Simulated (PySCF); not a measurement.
Gas-phase reaction: 2 CH₃SiF₃ + 2 (CH₃)₃SiH + Si₂H₆ → 4 ethylsilane + 2 SiF₃

Method: PySCF energies plus ideal-gas RRHO corrections (1 bar). † marks an energy on the PBE0/def2-TZVP geometry and frequencies; other levels use their own. MP2 freezes the core. 6-31G* has spherical d functions here. Open shells (unrestricted): SiF₃ (multiplicity 2); the rest are closed-shell singlets. MP2 isn't extrapolated to the basis-set limit.

MP2/def2-SVP† gives ΔH°(298 K) = 587 kJ.

Question: What do PBE/def2-TZVP†, PBE0/def2-SVP†, HF/6-31G* give?

Answer: PBE/def2-TZVP†: 607 kJ; PBE0/def2-SVP†: 613 kJ; HF/6-31G*: 551 kJ. For scale, ΔH°(298 K) is 587 kJ at this level, 659 kJ at ωB97M-V/def2-TZVP†, and runs from 536 to 660 kJ over the 17 levels computed.
